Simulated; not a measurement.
hcp Ru, treated with LDA (PAW).

Run with plane-wave cutoff 520 eV, 30×30×16 k mesh (along the axes of the cell as run), Fermi–Dirac smearing of width 0.064 eV, no spin polarisation, scalar-relativistic PAW data made under PBE.

Computed at the level's own relaxed cell.

Hill averages of the elastic tensor: K = 366.5 GPa, G = 225.9 GPa. Volume 13.088 Å³/atom, mean atomic mass 101.070 u.

**Question.** Work out the density, the sound velocities of a polycrystal and the elastic Debye temperature, and Pugh's ratio at this level.

**Answer.** ρ = 1.66054 × 101.070/13.088 = 12.823 g/cm³. v_l = √[(K + 4G/3)/ρ] = 7.216 km/s and v_t = √(G/ρ) = 4.197 km/s. The mean follows from 3/v_m³ = 1/v_l³ + 2/v_t³: v_m = 4.656 km/s. Θ_D = (ħ/k_B) v_m (6π²/V)^(1/3) = 76.38 K Å s/km × 4.656 × 1.6540 Å⁻¹ = 588 K, counting all atoms of the cell. K/G = 1.62, to be set beside Pugh's rough bound of 1.75 between brittle and ductile metals.
